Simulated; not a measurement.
Write a Python script for the DFT code, driven from Python that makes a single point in a Gaussian basis of C₃H₄OS, SMILES C#CS(C)=O. Level of theory: MP2, 6-31G* basis, multiplicity 1.

The script reads `c3h4os.xyz`:
```text
9

C    -2.07240    0.13220    0.86910
C    -1.16880    0.46680    0.19090
S     0.23260    0.91760   -0.82540
C     1.22690   -0.62250   -0.52370
O     0.75230    1.90180    0.18560
H    -2.96660   -0.05220    1.45490
H     1.27620   -0.81950    0.55620
H     0.65530   -1.43900   -1.00610
H     2.15310   -0.53130   -0.91850
```

`c3h4os.py`:
```python
# -*- coding: utf-8 -*-
from pathlib import Path

import dft as az
import numpy as np

c3h4os = az.Crystal.molecule_from_extxyz("c3h4os.xyz")

calc = c3h4os.calculation().basis(gaussian="6-31G*").correlation("mp2").forces().orbitals()
result = calc.run(threads=1, pin="off", runs_dir="runs")
r = result.report

print("reference energy %16.6f eV" % r["reference_energy_ev"])
print("total energy     %16.6f eV" % r["free_energy_ev"])
print("occupied orbitals outside the frozen core (up, down):", r["n_occupied"], " frozen:", r["n_frozen"], " virtual:", r["n_virtual"])

print("correlation energy", round(r["free_energy_ev"] - r["reference_energy_ev"], 5), "eV")
cluster = r["correlation"].get("coupled_cluster")
if cluster:
    print("cycles", cluster["cycles"], " T1 diagnostic", round(cluster["t1_diagnostic"], 4), " largest double", round(cluster["largest_double"], 4))

symbols = [site.symbol for site in c3h4os.cartesian_sites]
print("forces (eV/A)")
for symbol, f in zip(symbols, r["forces_ev_ang"]):
    print(f"  {symbol:2s} {f[0]:9.4f} {f[1]:9.4f} {f[2]:9.4f}")

charges = r["charge_distribution"]
dipole = np.array(charges["dipole_moment_e_ang"]) * 4.803205
print("dipole (D): {:.3f} {:.3f} {:.3f}, length {:.3f}".format(*dipole, np.linalg.norm(dipole)))
print("atom  Mulliken   Lowdin")
for symbol, m, l in zip(symbols, charges["mulliken_charges_e"], charges["lowdin_charges_e"]):
    print(f"{symbol:4s} {m:9.3f} {l:8.3f}")

lines = Path(r["orbitals_path"]).read_text().splitlines()
field_of = lambda key: [line.split("=")[1].strip() for line in lines if line.startswith(key)]
orbitals = [(27.211386 * float(e), s, float(n)) for e, s, n in zip(field_of("Ene="), field_of("Spin="), field_of("Occup="))]
homo = max(e for e, _, n in orbitals if n > 0.5)
lumo = min(e for e, _, n in orbitals if n < 0.5)
print(f"HOMO {homo:.3f} eV, LUMO {lumo:.3f} eV, gap {lumo - homo:.3f} eV")
```

Output of `python c3h4os.py`:
```text
reference energy    -16003.850001 eV
total energy        -16022.573777 eV
occupied orbitals outside the frozen core (up, down): [14, 14]  frozen: 9  virtual: [64, 64]
correlation energy -18.72378 eV
forces (eV/A)
  C    -4.6172   -1.2795    3.2373
  C     4.1104    0.2308   -4.5644
  S    -0.4478   -0.5806    2.9788
  C    -4.5765   -0.7790    1.0404
  O     1.2777    1.3290   -0.7994
  H     0.6565    0.0588   -0.2659
  H    -0.0599    0.3338   -0.2337
  H     0.4645    0.1296    0.1247
  H     3.1924    0.5570   -1.5180
dipole (D): -0.910 -3.370 -1.287, length 3.720
atom  Mulliken   Lowdin
C       -0.285   -0.159
C       -0.151   -0.269
S        0.892    0.843
C       -0.688   -0.519
O       -0.656   -0.530
H        0.247    0.178
H        0.227    0.162
H        0.188    0.151
H        0.224    0.142
HOMO -10.320 eV, LUMO 3.543 eV, gap 13.863 eV
```

Reading the output:
- Total energies depend on the basis set; only differences at equal settings carry meaning.
- The geometry is a force-field or estimated start, not a minimum of this method, and the basis set is short of its limit.
- The Löwdin charges here are taken after orthogonalising the functions within each atom; they differ from plain Löwdin charges, and their signs can be unphysical.
- Levels such as HOMO and LUMO are orbital energies: in Hartree-Fock the gap is too wide and the LUMO hangs on the basis.
- Inner cores stay frozen, so this is valence correlation.
- Wall time of the script: 2.4 s on 1 thread of Intel(R) Xeon(R) 6975P-C (Granite Rapids), with other jobs on the host, peak memory 0.25 GiB.
